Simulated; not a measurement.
Double-hcp Nd, treated with LDA (plane waves, PAW).

Run with plane-wave cutoff 500 eV, 24×24×6 k mesh (along the axes of the cell as run), Fermi–Dirac smearing 0.1 eV, spin-polarised with parallel moments, scalar-relativistic PAW data made under PBE.

Cell (relaxed at this level):

```cif
data_Nd4
_chemical_formula_sum 'Nd4'
_space_group_name_H-M_alt 'P 1'
_space_group_IT_number 1
_cell_length_a 3.28168
_cell_length_b 3.28168
_cell_length_c 10.67244
_cell_angle_alpha 90.000
_cell_angle_beta 90.000
_cell_angle_gamma 120.000
loop_
_space_group_symop_operation_xyz
  'x, y, z'
loop_
_atom_site_label
_atom_site_type_symbol
_atom_site_fract_x
_atom_site_fract_y
_atom_site_fract_z
_atom_site_occupancy
Nd1 Nd 0.00000 0.00000 0.00000 1
Nd2 Nd 0.00000 0.00000 0.50000 1
Nd3 Nd 0.33333 0.66667 0.25000 1
Nd4 Nd 0.66667 0.33333 0.75000 1
```

Problem. Predict the magnetic moment per atom (the cell's total over its atoms).

Solution. 
- magnetic moment per atom (the cell's total over its atoms): 3.62 μB

The run finds no gap.

Note: the magnetic order was assumed, not searched for or taken from measurement; the 4f shell is treated without U or exact exchange, so its levels and filling can be wrong; the volume lies 27 % below that of the published cell.

Moments are spin moments.

Spin–orbit coupling is not included.

Static lattice: no zero-point or thermal effects.
